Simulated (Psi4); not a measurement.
# MP3/def2-SVP run of C4H5N (SMILES c1cc[nH]c1)

What is the vertical ionisation energy of C4H5N at MP3/def2-SVP? 

The results are computed with Psi4 1.11.

## (1) The system as given

The species is C4H5N (10 atoms), meant as a singlet with charge 0. SMILES: `c1cc[nH]c1`. The shape is that of a PBE0-D4/def2-TZVP optimisation.

Bond lengths: C1–C2 1.417 Å, C2–C3 1.371 Å, C3–N4 1.363 Å, C1–C5 1.371 Å, N4–C5 1.363 Å, C1–H6 1.079 Å, C2–H7 1.079 Å, C3–H8 1.078 Å, N4–H9 1.003 Å, C5–H10 1.078 Å. Some angles: C1–C2–C3 107.3°, C2–C1–C5 107.3°, C2–C3–N4 107.7°, C3–N4–C5 110.0°, C1–C5–N4 107.7°, C1–C2–H7 126.9°, C3–C2–H7 125.7°, C2–C1–H6 126.9°, C5–C1–H6 125.7°, C2–C3–H8 131.0°.

## (2) A single-point energy at MP3/def2-SVP

Input file c4h5n.inp:

```
memory 1600 mb

molecule system {
  0 1
  C      0.384600     0.594100    -0.956400
  C      0.750200    -0.724400    -0.589800
  C      0.090300    -1.022300     0.574600
  N     -0.655400     0.066100     0.918400
  C     -0.486100     1.056300    -0.003400
  H      0.721300     1.143400    -1.821400
  H      1.421500    -1.381800    -1.119400
  H      0.092400    -1.914300     1.179700
  H     -1.241900     0.129000     1.729700
  H     -0.993800     2.002600     0.090700
  symmetry c1
  no_reorient
  no_com
}

set globals {
  reference rhf
  puream true
  e_convergence 1e-09
  d_convergence 1e-08
  scf_type pk
  num_frozen_docc 5
  mp_type conv
}

E, wfn = energy("mp3/def2-SVP", return_wfn=True)
```

Run with:

```console
$ psi4 c4h5n.inp c4h5n.out -n 1
```

c4h5n.out, shortened:

```text
[...]
  Running in c1 symmetry.
[...]
  Nuclear repulsion =  161.734864063550646
[...]
  Multiplicity = 1
[...]
  Nalpha       = 18
  Nbeta        = 18
[...]
    Number of basis functions: 95
[...]
   @RHF iter   1:  -208.55203825548773   -7.45146e-02   4.32217e-03 DIIS/ADIIS
[...]
   @RHF iter  12:  -208.66017456982530   -2.50111e-12   2.57536e-09 DIIS
[...]
    Orbital Energies [Eh]
    ---------------------
    Doubly Occupied:
       1A    -15.603575     2A    -11.250417     3A    -11.250374
       4A    -11.206400     5A    -11.205433     6A     -1.283056
       7A     -1.031030     8A     -0.966801     9A     -0.786953
      10A     -0.762348    11A     -0.733017    12A     -0.593057
      13A     -0.583076    14A     -0.569913    15A     -0.545796
      16A     -0.527730    17A     -0.345960    18A     -0.297355
[...]
  @RHF Final Energy:  -208.66017456982530
   => Energetics <=
    Nuclear Repulsion Energy =            161.7348640635506456
    One-Electron Energy =                -601.7054929172998072
    Two-Electron Energy =                 231.3104542839238889
    Total Energy =                       -208.6601745698253012
[...]
 Multipole Moments:
 ------------------------------------------------------------------------------------
     Multipole            Electronic (a.u.)      Nuclear  (a.u.)        Total (a.u.)
 ------------------------------------------------------------------------------------
 L = 1.  Multiply by 2.5417464519 to convert [e a0] to [Debye]
 Dipole X            :         -0.1728003           -0.2915847           -0.4643850
 Dipole Y            :          0.3071899           -0.2573807            0.0498092
 Dipole Z            :         -0.5635498            1.2058342            0.6422845
 Magnitude           :                                                    0.7941434
[...]
	SCS-MP2 Total Energy (a.u.)        :  -209.33557977747574
	SOS-MP2 Total Energy (a.u.)        :  -209.32683028029237
[...]
	SOS-PI-MP2 Total Energy (a.u.)     :  -209.37811148878984
[...]
	MP2 Total Energy (a.u.)            :  -209.35307877184243
[...]
	SCS-MP3 Total Energy (a.u.)        :  -209.34198951636282
[...]
	MP3 Total Energy (a.u.)            :  -209.37871772739072
[...]
```

Run time: 7.5 s. Hardware: 1 thread of Intel Xeon 6975P-C (Granite Rapids), shared host; peak memory 0.71 GiB.

## (3) The doublet cation at the same level

Input file job.inp:

```
memory 1.6 GB

molecule {
  1 2
  C
  C 1 r2
  C 2 r3 1 a3
  N 3 r4 2 a4 1 d4
  C 4 r5 3 a5 2 d5
  H 1 r6 5 a6 4 d6
  H 2 r7 3 a7 4 d7
  H 3 r8 4 a8 5 d8
  H 4 r9 5 a9 1 d9
  H 5 r10 4 a10 9 d10

  r2 = 1.41651
  r3 = 1.371145
  a3 = 107.32524
  r4 = 1.363408
  a4 = 107.69373
  d4 = 0.00446
  r5 = 1.363405
  a5 = 109.96059
  d5 = -0.00479
  r6 = 1.078574
  a6 = 125.73119
  d6 = 179.99894
  r7 = 1.078561
  a7 = 125.74005
  d7 = -179.99338
  r8 = 1.077875
  a8 = 121.34147
  d8 = -179.99619
  r9 = 1.003068
  a9 = 125.02304
  d9 = -179.99835
  r10 = 1.078006
  a10 = 121.33482
  d10 = -0.00113
  units angstrom
  symmetry c1
  no_reorient
  no_com
}

set globals {
  reference uhf
  puream true
  e_convergence 1e-09
  d_convergence 1e-08
  scf_type pk
  num_frozen_docc 5
  maxiter 200
  mp_type conv
}

energy_value, wavefunction = energy("mp3/def2-SVP", return_wfn=True)
```

Run with:

```console
$ psi4 -i job.inp -o job.out -n 1
```

job.out, shortened:

```text
[...]
  Running in c1 symmetry.
[...]
  Nuclear repulsion =  161.734891903908675
[...]
  Multiplicity = 2
[...]
  Nalpha       = 18
  Nbeta        = 17
[...]
    Number of basis functions: 95
[...]
   @UHF iter   1:  -208.32187372158393    1.55653e-01   3.41288e-03 ADIIS/DIIS
[...]
   @UHF iter  20:  -208.40481643694002   -1.55467e-10   6.73412e-09 DIIS
[...]
   @S^2 Observed:                7.991318624E-01
[...]
  @UHF Final Energy:  -208.40481643694002
   => Energetics <=
    Nuclear Repulsion Energy =            161.7348919039086752
    One-Electron Energy =                -592.4609608074588323
    Two-Electron Energy =                 222.3212524666101615
    Total Energy =                       -208.4048164369400240
  UHF NO Occupations:
  HONO-2 :   16  A 1.9989508
  HONO-1 :   17  A 1.9783599
[...]
 Multipole Moments:
 ------------------------------------------------------------------------------------
     Multipole            Electronic (a.u.)      Nuclear  (a.u.)        Total (a.u.)
 ------------------------------------------------------------------------------------
 L = 1.  Multiply by 2.5417464519 to convert [e a0] to [Debye]
 Dipole X            :         -0.0001017            0.0001726            0.0000709
 Dipole Y            :         -0.6991048            0.0398126           -0.6592922
 Dipole Z            :          0.0005333           -0.0001556            0.0003776
 Magnitude           :                                                    0.6592923
[...]
	SCS-MP2 Total Energy (a.u.)        :  -209.03323272883171
	SOS-MP2 Total Energy (a.u.)        :  -209.02603243135280
[...]
	SOS-PI-MP2 Total Energy (a.u.)     :  -209.07381827707687
[...]
	MP2 Total Energy (a.u.)            :  -209.04763332378957
[...]
	SCS-MP3 Total Energy (a.u.)        :  -209.04163316495823
[...]
	MP3 Total Energy (a.u.)            :  -209.08123506829571
[...]
```

Run time: 14 s. Hardware: 1 thread of Intel Xeon 6975P-C (Granite Rapids), shared host; peak memory 0.76 GiB.

## (4) Outcome

Level: MP3/def2-SVP, 5 core orbitals frozen.

| quantity | value |
| --- | --- |
| singlet C4H5N: total energy | -209.37872 Eh |
| singlet C4H5N: HOMO energy (Hartree–Fock orbitals) | -8.09 eV |
| singlet C4H5N: LUMO energy (Hartree–Fock orbitals) | 4.79 eV |
| singlet C4H5N: HOMO–LUMO gap (Hartree–Fock orbitals) | 12.88 eV |
| singlet C4H5N: correlation energy (5 core orbitals frozen) | -718.5 mEh |
| doublet cation: total energy | -209.08124 Eh |
| doublet cation: HOMO energy (Hartree–Fock orbitals) (highest over α and β) | -15.88 eV |
| doublet cation: LUMO energy (Hartree–Fock orbitals) (lowest over α and β) | -5.92 eV |
| doublet cation: correlation energy (5 core orbitals frozen) | -676.4 mEh |
| doublet cation: ⟨S²⟩ of the reference determinant | 0.799 |
| vertical ionisation energy (to the doublet cation) | 8.095 eV |

What this shows: Removing an electron at fixed nuclei costs 8.09 eV (781 kJ/mol).
